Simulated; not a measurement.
`C=C(F)OC` + NH₃ → `C=C(N)OC` + H–F at 600 K and 1 bar (substitution at a C–F bond).

Computed with an electronic-structure code on PBE0-D4/def2-TZVP structures; ΔE is electronic, products minus reactants. CBS: MP2 limit from def2 TZ/QZ plus the TZ coupled-cluster correction, frozen cores. This one scheme is used for every species. Each species was taken in one conformer, which may not be the lowest.

| species | CCSD(T)/CBS energy (Eh) | H − E (kJ/mol) | S (J/(mol·K)) |
| --- | --- | --- | --- |
| `C=C(F)OC` | -292.08549 | 254.3 | 390.1 |
| NH₃ | -56.50880 | 112.4 | 219.5 |
| `C=C(N)OC` | -248.21235 | 326.8 | 402.4 |
| H–F | -100.39570 | 42.3 | 194.0 |

H − E and S are ideal-gas, rigid-rotor, harmonic terms from PBE0-D4/def2-TZVP, for one conformer and one mirror image of each species. 1 Eh = 2625.50 kJ/mol, R = 8.31446 J/(mol·K).

**Question.** By hand: ΔE, ΔH, ΔS and ΔG.

**Answer.** ΔE = (-248.21235) + (-100.39570) − (-292.08549) − (-56.50880) = -0.01376 Eh = -36.1 kJ/mol. Δ(H − E) = 326.8 + 42.3 − 254.3 − 112.4 = 2.4, so ΔH = -33.7 kJ/mol. ΔS = 402.4 + 194.0 − 390.1 − 219.5 = -13.2 J/(mol·K). ΔG = -33.7 − 600 × (-13.2)/1000 = -25.8 kJ/mol.

**Question.** By hand: the equilibrium constant, and the temperature at which ΔG would vanish if ΔH and ΔS stayed fixed.

**Answer.** log₁₀ K = −ΔG/(RT ln 10) = 2.2. ΔG = 0 at ΔH/ΔS = 2553 K, far beyond where these terms or the molecules hold.

The number of gas molecules stays the same, so ΔS is small and ΔH decides. A doubt of 5 kJ/mol in ΔE shifts log₁₀ K by 0.4 here. Other conformers and mirror images would add mixing entropy, several J/(mol·K) or more a flexible species. These are equilibria of isolated gas molecules and say nothing of rates. Largest T1 diagnostic: 0.012 (customary marks: 0.02 for closed shells, 0.045 for open ones).

Wall times of runs on species here (2 to 12 atoms): PBE0-D4/def2-TZVP relaxation (4 runs), 0.76 to 55 s each; PBE0-D4/def2-TZVP vibrational analysis (4 runs), 1.2 s to 3.6 min each. They ran on 2 to 4 threads of various AMD EPYC, Arm Neoverse and Intel Xeon processors (where recorded). Some hosts were shared, so the times are rough. The program was a development build.
